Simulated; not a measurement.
The input, for the program:

```yaml
crystal:
  periodic: [false, false, false]
  atoms:
    - {symbol: Al, position_ang: [0.000509, 0.005896, 0.680112]}
    - {symbol: F, position_ang: [-0.000325, -0.010247, -0.999599]}
    - {symbol: H, position_ang: [0.047639, -1.851741, 0.302731]}
    - {symbol: H, position_ang: [-0.055137, 1.887053, 0.332534]}
basis:
  gaussian: {orbitals: cc-pVDZ}
magnetization: {spin_polarized: false, initial_magnetization: 2}
correlation: {method: mp2, electrons: valence}
```

```sh
$ dft run in.yaml --threads 1 --pin off --events-out ev --progress --plain --max-ram 2393MiB
```

The program prints:

```
395 factors; integrals over basis functions are off by at most 1.3e-3 eV
mean field evaluation 1: about -9314.8092 eV, gradient 2.8e1 eV
mean field evaluation 2: about -9314.8448 eV, gradient 2.8e1 eV
mean field evaluation 4: about -9316.7710 eV, gradient 2.5e0 eV
mean field evaluation 8: about -9316.9222 eV, gradient 5.8e-1 eV
mean field evaluation 16: about -9316.6939 eV, gradient 1.8e0 eV
mean field -9316.93396153 eV, -342.3910078414 hartree, gradient 7.2e-6 eV, S^2 2.000000; 2 other end points of the search recorded, 0 dependent functions left out
mean field evaluation 32: about -9316.2963 eV, gradient 1.4e1 eV
mean field evaluation 64: about -9316.1131 eV, gradient 4.5e0 eV
6 core orbitals not correlated: weight in the atoms' cores, before any rotation towards them, 1.000 or more for the frozen orbitals, at most 0.000 for the correlated occupied ones
reference -9316.93396153 eV, -342.3910078414 hartree; 7, 5 occupied and 29, 31 virtual orbitals, 395 factors
second order -6.77943518 eV of doubles, -0.11704387 eV of singles
Total energy: -9323.83044058 eV, -342.6444487720 hartree
```

Ran on 1 thread of Arm Neoverse V2, shared host: 0.57 s wall, 0.16 GiB peak host memory.
